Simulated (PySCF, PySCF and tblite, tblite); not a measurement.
# C4H6O: a scan of ring puckering, part 3 of 4

PySCF and tblite. Atoms count from 0. The steps go on from the part before.

## (17) Couplings, coordinate held at -7.7: B3LYP/6-31G*+pcJ-1

Job settings and geometry (Å):

```
{"job": {"kind": "j", "xc": "B3LYP", "basis": {"default": "6-31G*", "H": "pcJ-1"}, "nuclei": ["H"], "every": 1, "pop": false}, "charge": 0, "multiplicity": 1}
O      2.224060     0.750397    -0.041931
C      1.092330     0.365387    -0.066249
C     -0.251944     1.057674    -0.140992
C     -0.919096    -0.297692     0.158216
C      0.444484    -1.000431     0.022461
H     -0.461344     1.449741    -1.134658
H     -0.404291     1.856592     0.582288
H     -1.676363    -0.610961    -0.556160
H     -1.333242    -0.358043     1.161343
H      0.563415    -1.575035    -0.894508
H      0.770414    -1.615451     0.859148
```

What it wrote:

```text
coarse grid: 9152 points
cycle   1  E = -231.1370146582  dE =  7.559e-01  |g| = 8.048e-01  |ddm| = 2.962e+00
cycle   2  E = -230.6972913393  dE =  4.397e-01  |g| = 1.683e+00  |ddm| = 2.394e+00
cycle   3  E = -231.2624198298  dE = -5.651e-01  |g| = 2.125e-01  |ddm| = 1.834e+00
cycle   4  E = -231.2730229139  dE = -1.060e-02  |g| = 6.029e-02  |ddm| = 2.340e-01
cycle   5  E = -231.2738730541  dE = -8.501e-04  |g| = 8.971e-03  |ddm| = 5.330e-02
cycle   6  E = -231.2738885154  dE = -1.546e-05  |g| = 3.469e-03  |ddm| = 8.389e-03
cycle   7  E = -231.2738913153  dE = -2.800e-06  |g| = 7.426e-04  |ddm| = 4.237e-03
final grid: 88272 points
cycle   8  E = -231.2337965529  dE = -2.175e-05  |g| = 6.737e-03  |ddm| = 2.003e-02
cycle   9  E = -231.2337737406  dE =  2.281e-05  |g| = 1.245e-02  |ddm| = 1.463e-02
cycle  10  E = -231.2338065539  dE = -3.281e-05  |g| = 2.085e-03  |ddm| = 1.030e-02
cycle  11  E = -231.2338074346  dE = -8.807e-07  |g| = 1.145e-04  |ddm| = 1.762e-03
cycle  12  E = -231.2338074370  dE = -2.401e-09  |g| = 5.316e-05  |ddm| = 1.692e-04
cycle  13  E = -231.2338074377  dE = -6.522e-10  |g| = 1.551e-05  |ddm| = 6.572e-05
converged SCF energy = -231.2338074377

Indirect spin-spin couplings (Hz)
  i      j    bonds     total        FC       PSO       DSO        SD
  5 H    6 H    2    -20.459   -20.130     2.050    -2.378         -
  5 H    7 H    3     12.333    12.253     0.115    -0.035         -
  5 H    8 H    3      7.892     8.689     1.730    -2.527         -
  5 H    9 H    4      2.103     2.351     0.431    -0.679         -
  5 H   10 H    4     -4.896    -4.093     1.572    -2.375         -
  6 H    7 H    3      4.131     4.811     1.472    -2.152         -
  6 H    8 H    3     10.947    10.881     0.118    -0.052         -
  6 H    9 H    4     -4.893    -4.091     1.572    -2.375         -
  6 H   10 H    4      5.513     6.034     1.035    -1.556         -
  7 H    8 H    2    -12.834   -12.388     2.089    -2.534         -
  7 H    9 H    3     12.319    12.239     0.116    -0.036         -
  7 H   10 H    3      4.130     4.810     1.472    -2.153         -
  8 H    9 H    3      7.886     8.683     1.730    -2.527         -
  8 H   10 H    3     10.954    10.887     0.116    -0.049         -
  9 H   10 H    2    -20.382   -20.051     2.053    -2.384         -
```

It took 6 s on 1 thread of Arm Neoverse V2, shared host; peak memory 0.59 GiB.

Key values: HOMO -6.64 eV, LUMO -0.58 eV; dipole 2.76 D.

## (18) Couplings, coordinate held at 22.3: B3LYP/6-31G*+pcJ-1

Job settings and geometry (Å):

```
{"job": {"kind": "j", "xc": "B3LYP", "basis": {"default": "6-31G*", "H": "pcJ-1"}, "nuclei": ["H"], "every": 1, "pop": false}, "charge": 0, "multiplicity": 1}
O      2.029913     0.613396    -0.941445
C      1.041148     0.328427    -0.336058
C     -0.226983     1.066157     0.033754
C     -0.915372    -0.311124    -0.028393
C      0.457950    -0.971809     0.195470
H     -0.564095     1.850784    -0.641241
H     -0.177499     1.458778     1.046299
H     -1.309279    -0.523545    -1.018448
H     -1.680918    -0.509395     0.719028
H      0.696113    -1.883305    -0.349589
H      0.687695    -1.107550     1.249092
```

What it wrote:

```text
coarse grid: 9152 points
cycle   1  E = -231.1366222897  dE =  7.678e-01  |g| = 8.007e-01  |ddm| = 2.940e+00
cycle   2  E = -230.7075605740  dE =  4.291e-01  |g| = 1.670e+00  |ddm| = 2.394e+00
cycle   3  E = -231.2605742185  dE = -5.530e-01  |g| = 2.080e-01  |ddm| = 1.827e+00
cycle   4  E = -231.2707043572  dE = -1.013e-02  |g| = 5.995e-02  |ddm| = 2.304e-01
cycle   5  E = -231.2715407655  dE = -8.364e-04  |g| = 9.355e-03  |ddm| = 5.375e-02
cycle   6  E = -231.2715578136  dE = -1.705e-05  |g| = 3.640e-03  |ddm| = 9.235e-03
cycle   7  E = -231.2715609402  dE = -3.127e-06  |g| = 7.323e-04  |ddm| = 4.431e-03
final grid: 88272 points
cycle   8  E = -231.2312238532  dE = -2.342e-05  |g| = 6.496e-03  |ddm| = 1.887e-02
cycle   9  E = -231.2312039437  dE =  1.991e-05  |g| = 1.172e-02  |ddm| = 1.400e-02
cycle  10  E = -231.2312332227  dE = -2.928e-05  |g| = 2.074e-03  |ddm| = 9.935e-03
cycle  11  E = -231.2312340809  dE = -8.582e-07  |g| = 1.218e-04  |ddm| = 1.773e-03
cycle  12  E = -231.2312340835  dE = -2.591e-09  |g| = 5.956e-05  |ddm| = 1.728e-04
cycle  13  E = -231.2312340844  dE = -8.337e-10  |g| = 1.550e-05  |ddm| = 7.082e-05
converged SCF energy = -231.2312340844

Indirect spin-spin couplings (Hz)
  i      j    bonds     total        FC       PSO       DSO        SD
  5 H    6 H    2    -16.895   -16.519     2.077    -2.453         -
  5 H    7 H    3      8.563     8.568     0.225    -0.230         -
  5 H    8 H    3      1.516     2.096     1.250    -1.829         -
  5 H    9 H    4      8.274     8.915     1.398    -2.040         -
  5 H   10 H    4     -2.383    -1.623     1.518    -2.277         -
  6 H    7 H    3     11.194    12.073     1.915    -2.794         -
  6 H    8 H    3     11.857    11.836     0.233    -0.212         -
  6 H    9 H    4     -2.330    -1.570     1.518    -2.277         -
  6 H   10 H    4      1.127     1.011    -0.279     0.395         -
  7 H    8 H    2    -11.287   -10.811     2.078    -2.554         -
  7 H    9 H    3      8.613     8.614     0.220    -0.221         -
  7 H   10 H    3     11.164    12.044     1.914    -2.795         -
  8 H    9 H    3      1.503     2.087     1.256    -1.840         -
  8 H   10 H    3     11.821    11.802     0.238    -0.220         -
  9 H   10 H    2    -16.561   -16.174     2.088    -2.475         -
```

Wall time 5.7 s (1 thread of Arm Neoverse V2, shared host); peak memory 0.59 GiB.

This run: HOMO -6.65 eV, LUMO -0.49 eV; dipole 2.82 D.

## (19) Couplings, coordinate held at -22.3: B3LYP/6-31G*+pcJ-1

Job settings and geometry (Å):

```
{"job": {"kind": "j", "xc": "B3LYP", "basis": {"default": "6-31G*", "H": "pcJ-1"}, "nuclei": ["H"], "every": 1, "pop": false}, "charge": 0, "multiplicity": 1}
O      2.151789     0.762322     0.396244
C      1.076609     0.372462     0.053818
C     -0.252077     1.036070    -0.235070
C     -0.890251    -0.281763     0.244680
C      0.434652    -1.000512    -0.071792
H     -0.390246     1.198950    -1.300874
H     -0.478818     1.954600     0.303082
H     -1.772882    -0.622134    -0.292847
H     -1.098811    -0.266102     1.310646
H      0.476176    -1.363804    -1.095162
H      0.783252    -1.778226     0.604899
```

What it wrote:

```text
coarse grid: 9152 points
cycle   1  E = -231.1363966220  dE =  7.688e-01  |g| = 8.005e-01  |ddm| = 2.940e+00
cycle   2  E = -230.7081920636  dE =  4.282e-01  |g| = 1.668e+00  |ddm| = 2.392e+00
cycle   3  E = -231.2602772943  dE = -5.521e-01  |g| = 2.080e-01  |ddm| = 1.825e+00
cycle   4  E = -231.2704094236  dE = -1.013e-02  |g| = 5.985e-02  |ddm| = 2.304e-01
cycle   5  E = -231.2712428874  dE = -8.335e-04  |g| = 9.347e-03  |ddm| = 5.370e-02
cycle   6  E = -231.2712599094  dE = -1.702e-05  |g| = 3.634e-03  |ddm| = 9.230e-03
cycle   7  E = -231.2712630254  dE = -3.116e-06  |g| = 7.311e-04  |ddm| = 4.428e-03
final grid: 88272 points
cycle   8  E = -231.2312078451  dE = -2.255e-05  |g| = 6.601e-03  |ddm| = 1.808e-02
cycle   9  E = -231.2311868664  dE =  2.098e-05  |g| = 1.200e-02  |ddm| = 1.420e-02
cycle  10  E = -231.2312174727  dE = -3.061e-05  |g| = 2.077e-03  |ddm| = 1.011e-02
cycle  11  E = -231.2312183378  dE = -8.650e-07  |g| = 1.144e-04  |ddm| = 1.793e-03
cycle  12  E = -231.2312183400  dE = -2.289e-09  |g| = 5.886e-05  |ddm| = 1.788e-04
cycle  13  E = -231.2312183409  dE = -8.231e-10  |g| = 1.504e-05  |ddm| = 7.014e-05
converged SCF energy = -231.2312183409

Indirect spin-spin couplings (Hz)
  i      j    bonds     total        FC       PSO       DSO        SD
  5 H    6 H    2    -16.867   -16.489     2.079    -2.456         -
  5 H    7 H    3     11.851    11.832     0.235    -0.215         -
  5 H    8 H    3     11.190    12.070     1.915    -2.795         -
  5 H    9 H    4      1.134     1.016    -0.283     0.401         -
  5 H   10 H    4     -2.327    -1.567     1.518    -2.278         -
  6 H    7 H    3      1.513     2.092     1.250    -1.830         -
  6 H    8 H    3      8.566     8.570     0.224    -0.229         -
  6 H    9 H    4     -2.371    -1.612     1.518    -2.278         -
  6 H   10 H    4      8.293     8.935     1.400    -2.041         -
  7 H    8 H    2    -11.378   -10.907     2.076    -2.547         -
  7 H    9 H    3     11.816    11.798     0.240    -0.223         -
  7 H   10 H    3      1.493     2.076     1.255    -1.838         -
  8 H    9 H    3     11.202    12.083     1.916    -2.797         -
  8 H   10 H    3      8.594     8.598     0.224    -0.228         -
  9 H   10 H    2    -16.577   -16.191     2.088    -2.475         -
```

It took 5.8 s on 1 thread of Arm Neoverse V2, shared host; peak memory 0.59 GiB.

This run: HOMO -6.65 eV, LUMO -0.49 eV; dipole 2.82 D.

## (20) Couplings, coordinate held at 7.7: B3LYP/6-31G*+pcJ-1

Job settings and geometry (Å):

```
{"job": {"kind": "j", "xc": "B3LYP", "basis": {"default": "6-31G*", "H": "pcJ-1"}, "nuclei": ["H"], "every": 1, "pop": false}, "charge": 0, "multiplicity": 1}
O      2.181810     0.700240    -0.510985
C      1.078816     0.350190    -0.209895
C     -0.245621     1.066728    -0.052489
C     -0.928051    -0.308918     0.064694
C      0.451921    -0.990858     0.108668
H     -0.536495     1.694806    -0.892363
H     -0.286650     1.666618     0.854947
H     -1.508014    -0.575503    -0.815095
H     -1.543037    -0.448719     0.950329
H      0.640872    -1.776408    -0.620495
H      0.738531    -1.358133     1.092414
```

What it wrote:

```text
coarse grid: 9152 points
cycle   1  E = -231.1371977571  dE =  7.561e-01  |g| = 8.052e-01  |ddm| = 2.962e+00
cycle   2  E = -230.6968280487  dE =  4.404e-01  |g| = 1.684e+00  |ddm| = 2.394e+00
cycle   3  E = -231.2626951814  dE = -5.659e-01  |g| = 2.125e-01  |ddm| = 1.834e+00
cycle   4  E = -231.2733013882  dE = -1.061e-02  |g| = 6.036e-02  |ddm| = 2.341e-01
cycle   5  E = -231.2741535973  dE = -8.522e-04  |g| = 8.982e-03  |ddm| = 5.335e-02
cycle   6  E = -231.2741690968  dE = -1.550e-05  |g| = 3.473e-03  |ddm| = 8.399e-03
cycle   7  E = -231.2741719029  dE = -2.806e-06  |g| = 7.435e-04  |ddm| = 4.240e-03
final grid: 88272 points
cycle   8  E = -231.2337951049  dE = -2.386e-05  |g| = 6.401e-03  |ddm| = 2.088e-02
cycle   9  E = -231.2337762457  dE =  1.886e-05  |g| = 1.144e-02  |ddm| = 1.377e-02
cycle  10  E = -231.2338041961  dE = -2.795e-05  |g| = 2.120e-03  |ddm| = 9.577e-03
cycle  11  E = -231.2338050925  dE = -8.964e-07  |g| = 1.138e-04  |ddm| = 1.801e-03
cycle  12  E = -231.2338050948  dE = -2.341e-09  |g| = 5.537e-05  |ddm| = 1.730e-04
cycle  13  E = -231.2338050955  dE = -7.142e-10  |g| = 1.518e-05  |ddm| = 6.762e-05
converged SCF energy = -231.2338050955

Indirect spin-spin couplings (Hz)
  i      j    bonds     total        FC       PSO       DSO        SD
  5 H    6 H    2    -20.464   -20.136     2.050    -2.378         -
  5 H    7 H    3     10.943    10.878     0.118    -0.053         -
  5 H    8 H    3      4.134     4.814     1.473    -2.153         -
  5 H    9 H    4      5.522     6.043     1.035    -1.556         -
  5 H   10 H    4     -4.896    -4.093     1.573    -2.376         -
  6 H    7 H    3      7.887     8.684     1.730    -2.527         -
  6 H    8 H    3     12.308    12.229     0.116    -0.037         -
  6 H    9 H    4     -4.893    -4.090     1.573    -2.376         -
  6 H   10 H    4      2.109     2.357     0.431    -0.679         -
  7 H    8 H    2    -12.778   -12.331     2.091    -2.539         -
  7 H    9 H    3     10.947    10.880     0.116    -0.050         -
  7 H   10 H    3      7.878     8.675     1.730    -2.527         -
  8 H    9 H    3      4.121     4.802     1.472    -2.153         -
  8 H   10 H    3     12.329    12.249     0.113    -0.032         -
  9 H   10 H    2    -20.397   -20.067     2.053    -2.383         -
```

Run time: 6.2 s. Hardware: 1 thread of Arm Neoverse V2, shared host; peak memory 0.59 GiB.

In short: HOMO -6.64 eV, LUMO -0.58 eV; dipole 2.76 D.

## (21) Couplings, coordinate held at 35.4: B3LYP/6-31G*+pcJ-1

Job settings and geometry (Å):

```
{"job": {"kind": "j", "xc": "B3LYP", "basis": {"default": "6-31G*", "H": "pcJ-1"}, "nuclei": ["H"], "every": 1, "pop": false}, "charge": 0, "multiplicity": 1}
O      1.795683     0.518876    -1.281210
C      0.989642     0.318323    -0.427159
C     -0.198114     1.065798     0.123075
C     -0.870346    -0.304833    -0.116942
C      0.467419    -0.948239     0.286355
H     -0.555743     1.937253    -0.424349
H     -0.108606     1.290525     1.179151
H     -1.110884    -0.469111    -1.163057
H     -1.736697    -0.540292     0.500879
H      0.737172    -1.916592    -0.129898
H      0.633714    -0.924633     1.355746
```

What it wrote:

```text
coarse grid: 9152 points
cycle   1  E = -231.1260303239  dE =  7.968e-01  |g| = 7.961e-01  |ddm| = 2.929e+00
cycle   2  E = -230.7043961936  dE =  4.216e-01  |g| = 1.661e+00  |ddm| = 2.314e+00
cycle   3  E = -231.2478808199  dE = -5.435e-01  |g| = 2.038e-01  |ddm| = 1.758e+00
cycle   4  E = -231.2575607059  dE = -9.680e-03  |g| = 6.014e-02  |ddm| = 2.250e-01
cycle   5  E = -231.2584005737  dE = -8.399e-04  |g| = 9.819e-03  |ddm| = 5.368e-02
cycle   6  E = -231.2584198126  dE = -1.924e-05  |g| = 3.819e-03  |ddm| = 1.052e-02
cycle   7  E = -231.2584233514  dE = -3.539e-06  |g| = 7.090e-04  |ddm| = 4.586e-03
final grid: 88272 points
cycle   8  E = -231.2190107493  dE = -2.438e-05  |g| = 6.983e-03  |ddm| = 1.995e-02
cycle   9  E = -231.2189856064  dE =  2.514e-05  |g| = 1.305e-02  |ddm| = 1.513e-02
cycle  10  E = -231.2190214618  dE = -3.586e-05  |g| = 1.985e-03  |ddm| = 1.078e-02
cycle  11  E = -231.2190222612  dE = -7.994e-07  |g| = 1.455e-04  |ddm| = 1.735e-03
cycle  12  E = -231.2190222652  dE = -4.035e-09  |g| = 6.053e-05  |ddm| = 2.084e-04
cycle  13  E = -231.2190222661  dE = -8.529e-10  |g| = 1.842e-05  |ddm| = 7.323e-05
converged SCF energy = -231.2190222661

Indirect spin-spin couplings (Hz)
  i      j    bonds     total        FC       PSO       DSO        SD
  5 H    6 H    2    -12.126   -11.689     2.114    -2.551         -
  5 H    7 H    3      6.187     6.269     0.350    -0.433         -
  5 H    8 H    3      0.314     0.823     1.088    -1.596         -
  5 H    9 H    4      9.584    10.269     1.589    -2.274         -
  5 H   10 H    4     -0.180     0.529     1.454    -2.163         -
  6 H    7 H    3     13.284    14.205     2.009    -2.930         -
  6 H    8 H    3     10.377    10.428     0.360    -0.411         -
  6 H   10 H    4      1.879     1.423    -0.944     1.400         -
  7 H    8 H    2    -11.342   -10.872     2.027    -2.497         -
  7 H    9 H    3      6.406     6.479     0.337    -0.410         -
  7 H   10 H    3     13.392    14.322     2.010    -2.941         -
  8 H    9 H    3      0.234     0.763     1.119    -1.648         -
  8 H   10 H    3     10.236    10.300     0.385    -0.449         -
  9 H   10 H    2    -11.295   -10.830     2.152    -2.617         -
```

It took 6 s on 1 thread of Arm Neoverse V2, shared host; peak memory 0.6 GiB.

This run: HOMO -6.62 eV, LUMO -0.28 eV; dipole 2.91 D.

## (22) Couplings, coordinate held at -29.1: B3LYP/6-31G*+pcJ-1

Job settings and geometry (Å):

```
{"job": {"kind": "j", "xc": "B3LYP", "basis": {"default": "6-31G*", "H": "pcJ-1"}, "nuclei": ["H"], "every": 1, "pop": false}, "charge": 0, "multiplicity": 1}
O      2.079140     0.756929     0.594046
C      1.062257     0.376439     0.100675
C     -0.246989     1.026702    -0.282244
C     -0.863256    -0.268636     0.285066
C      0.429887    -0.998339    -0.123237
H     -0.367080     1.093723    -1.358979
H     -0.497044     1.979974     0.180808
H     -1.789019    -0.614097    -0.172253
H     -0.981299    -0.223608     1.363851
H      0.430626    -1.276039    -1.172000
H      0.786020    -1.825975     0.486858
```

What it wrote:

```text
coarse grid: 9152 points
cycle   1  E = -231.1330765301  dE =  7.798e-01  |g| = 7.978e-01  |ddm| = 2.933e+00
cycle   2  E = -230.7106638046  dE =  4.224e-01  |g| = 1.661e+00  |ddm| = 2.359e+00
cycle   3  E = -231.2558806950  dE = -5.452e-01  |g| = 2.055e-01  |ddm| = 1.795e+00
cycle   4  E = -231.2657503574  dE = -9.870e-03  |g| = 5.977e-02  |ddm| = 2.270e-01
cycle   5  E = -231.2665797051  dE = -8.293e-04  |g| = 9.589e-03  |ddm| = 5.359e-02
cycle   6  E = -231.2665978428  dE = -1.814e-05  |g| = 3.723e-03  |ddm| = 9.847e-03
cycle   7  E = -231.2666011499  dE = -3.307e-06  |g| = 7.236e-04  |ddm| = 4.501e-03
final grid: 88272 points
cycle   8  E = -231.2267272127  dE = -2.284e-05  |g| = 6.782e-03  |ddm| = 1.763e-02
cycle   9  E = -231.2267049996  dE =  2.221e-05  |g| = 1.234e-02  |ddm| = 1.465e-02
cycle  10  E = -231.2267373967  dE = -3.240e-05  |g| = 2.095e-03  |ddm| = 1.039e-02
cycle  11  E = -231.2267382759  dE = -8.792e-07  |g| = 1.246e-04  |ddm| = 1.797e-03
cycle  12  E = -231.2267382786  dE = -2.733e-09  |g| = 6.138e-05  |ddm| = 1.918e-04
cycle  13  E = -231.2267382795  dE = -8.981e-10  |g| = 1.629e-05  |ddm| = 7.292e-05
converged SCF energy = -231.2267382795

Indirect spin-spin couplings (Hz)
  i      j    bonds     total        FC       PSO       DSO        SD
  5 H    6 H    2    -14.438   -14.028     2.097    -2.507         -
  5 H    7 H    3     11.193    11.208     0.297    -0.312         -
  5 H    8 H    3     12.385    13.290     1.971    -2.875         -
  5 H    9 H    4      1.458     1.159    -0.634     0.932         -
  5 H   10 H    4     -0.980    -0.245     1.485    -2.219         -
  6 H    7 H    3      0.755     1.297     1.163    -1.705         -
  6 H    8 H    3      7.320     7.366     0.291    -0.337         -
  6 H    9 H    4     -1.117    -0.384     1.485    -2.218         -
  6 H   10 H    4      9.053     9.722     1.512    -2.181         -
  7 H    8 H    2    -10.942   -10.463     2.060    -2.539         -
  7 H    9 H    3     11.114    11.134     0.310    -0.330         -
  7 H   10 H    3      0.717     1.268     1.177    -1.728         -
  8 H    9 H    3     12.411    13.319     1.972    -2.880         -
  8 H   10 H    3      7.430     7.471     0.285    -0.326         -
  9 H   10 H    2    -13.915   -13.488     2.118    -2.545         -
```

Run time: 5.7 s. Hardware: 1 thread of Arm Neoverse V2, shared host; peak memory 0.59 GiB.

This run: HOMO -6.65 eV, LUMO -0.39 eV; dipole 2.86 D.

## (23) Couplings, coordinate held at -15.2: B3LYP/6-31G*+pcJ-1

Job settings and geometry (Å):

```
{"job": {"kind": "j", "xc": "B3LYP", "basis": {"default": "6-31G*", "H": "pcJ-1"}, "nuclei": ["H"], "every": 1, "pop": false}, "charge": 0, "multiplicity": 1}
O      2.201557     0.758423     0.182197
C      1.087309     0.368219    -0.002602
C     -0.252963     1.047403    -0.187132
C     -0.908769    -0.290373     0.202939
C      0.438241    -1.001456    -0.024247
H     -0.422999     1.319030    -1.226922
H     -0.448303     1.916077     0.438560
H     -1.735821    -0.620069    -0.421553
H     -1.216442    -0.311635     1.245001
H      0.518144    -1.464477    -1.005525
H      0.778722    -1.710328     0.727753
```

What it wrote:

```text
coarse grid: 9152 points
cycle   1  E = -231.1373597002  dE =  7.615e-01  |g| = 8.033e-01  |ddm| = 2.949e+00
cycle   2  E = -230.7017688085  dE =  4.356e-01  |g| = 1.678e+00  |ddm| = 2.406e+00
cycle   3  E = -231.2622559747  dE = -5.605e-01  |g| = 2.107e-01  |ddm| = 1.841e+00
cycle   4  E = -231.2726647504  dE = -1.041e-02  |g| = 6.015e-02  |ddm| = 2.332e-01
cycle   5  E = -231.2735091257  dE = -8.444e-04  |g| = 9.134e-03  |ddm| = 5.368e-02
cycle   6  E = -231.2735252276  dE = -1.610e-05  |g| = 3.549e-03  |ddm| = 8.734e-03
cycle   7  E = -231.2735281753  dE = -2.948e-06  |g| = 7.381e-04  |ddm| = 4.340e-03
final grid: 88272 points
cycle   8  E = -231.2332313286  dE = -2.305e-05  |g| = 6.433e-03  |ddm| = 1.985e-02
cycle   9  E = -231.2332122162  dE =  1.911e-05  |g| = 1.151e-02  |ddm| = 1.375e-02
cycle  10  E = -231.2332404844  dE = -2.827e-05  |g| = 2.108e-03  |ddm| = 9.726e-03
cycle  11  E = -231.2332413714  dE = -8.870e-07  |g| = 1.147e-04  |ddm| = 1.804e-03
cycle  12  E = -231.2332413738  dE = -2.342e-09  |g| = 5.605e-05  |ddm| = 1.734e-04
cycle  13  E = -231.2332413745  dE = -7.369e-10  |g| = 1.500e-05  |ddm| = 6.777e-05
converged SCF energy = -231.2332413745

Indirect spin-spin couplings (Hz)
  i      j    bonds     total        FC       PSO       DSO        SD
  5 H    6 H    2    -18.977   -18.628     2.062    -2.410         -
  5 H    7 H    3     12.288    12.233     0.166    -0.111         -
  5 H    8 H    3      9.665    10.509     1.836    -2.680         -
  5 H    9 H    4      1.259     1.327     0.076    -0.143         -
  5 H   10 H    4     -3.739    -2.955     1.549    -2.334         -
  6 H    7 H    3      2.621     3.246     1.352    -1.978         -
  6 H    8 H    3      9.784     9.751     0.165    -0.132         -
  6 H    9 H    4     -3.751    -2.966     1.549    -2.334         -
  6 H   10 H    4      7.140     7.737     1.247    -1.843         -
  7 H    8 H    2    -12.092   -11.632     2.085    -2.545         -
  7 H    9 H    3     12.274    12.219     0.167    -0.113         -
  7 H   10 H    3      2.618     3.245     1.354    -1.981         -
  8 H    9 H    3      9.662    10.506     1.836    -2.680         -
  8 H   10 H    3      9.794     9.760     0.166    -0.132         -
  9 H   10 H    2    -18.872   -18.521     2.065    -2.417         -
```

Wall time 5.9 s (1 thread of Arm Neoverse V2, shared host); peak memory 0.59 GiB.

In short: HOMO -6.65 eV, LUMO -0.55 eV; dipole 2.78 D.

(Part 3 of 4 ends here.)
